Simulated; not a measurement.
System: C₄H₅, charge 0, multiplicity 2. It need not be the lowest isomer of its formula. 
Geometry from a B3LYP-D3(BJ)/def2-TZVP optimisation:
SMILES: C=C[C]=C
```xyz
9

C      0.8696     1.6652    -0.1227
C      0.1066     0.6301     0.0387
C     -0.6871    -0.4439     0.2069
C     -0.3428    -1.7568    -0.0904
H      1.5364     2.0155     0.6625
H      0.8806     2.2317    -1.0515
H     -1.6792    -0.2534     0.6105
H      0.6296    -2.0016    -0.4934
H     -1.0451    -2.5599     0.0769
```
Charge 0, spin multiplicity 2.

Computed values are from the program. Valence correlation only, unless marked. UHF or UKS for open shells. Spin-orbit coupling is left out. No relativistic terms. CBS(X,Y): correlation extrapolated as X^-3; Hartree-Fock from the larger set. The bracket is a focal-point correction in the basis named.

The UHF reference is spin-contaminated (<S^2> 0.30 over the pure value in the largest basis). 

Task: What is the dipole moment at wB97M-V/def2-TZVPD?

Result: 0.15 D.

Task: What is the atomisation energy De at RI-MP2/CBS(cc-pVTZ,cc-pVQZ)+[CCSD(T)-MP2]/cc-pVTZ?

Result: 3764.4 kJ/mol.

Task: What is the total energy at RI-MP2/CBS(cc-pVTZ,cc-pVQZ)+[CCSD(T)-MP2]/cc-pVTZ?

Result: -155.0989 Eh.

Task: What is the T1 diagnostic at CCSD/cc-pVTZ?

Result: 0.034.
